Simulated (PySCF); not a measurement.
Job for PySCF: R-MP2/6-31G* on CHN (SMILES C#N) with ghost functions, monomers drawn apart or pushed together.

```python
from pyscf import gto, scf, dft, mp
from pyscf.data.elements import chemcore

mol = gto.M(
    atom='''
    C    -0.15555863   -0.04077354    0.51888641
    N    -0.30974141    0.43185724   -0.51398959
    H    -0.01173314   -0.47752871    1.48292292
    ghost-Ge    0.18580004   -0.03005183    5.62389096
    ghost-H   -0.46547610    1.20470734    4.98531269
    ghost-H   -0.72933366   -0.60765540    6.71004619
    ghost-H    1.55070524    0.34135969    6.21582315
    ghost-H    0.39235352   -1.09681552    4.53004277
    ''',
    basis='6-31g*',
    cart=True,
    charge=0, spin=0, verbose=3, max_memory=1800)
mf = scf.RHF(mol)
mf.conv_tol = 1e-8
mf.max_cycle = 100
mf.kernel()
if not mf.converged:
    mf = mf.newton().run(mf.mo_coeff, mf.mo_occ)
pt = mp.MP2(mf, frozen=chemcore(mol)).run()
```

The log:

```
converged SCF energy = -92.8746489038815
E(RMP2) = -93.1569747000214  E_corr = -0.28232579613987
E(SCS-RMP2) = -93.1506082733185  E_corr = -0.275959369437012
```

The calculation finished and met its thresholds.

Cost: very roughly 1.5 core-seconds.
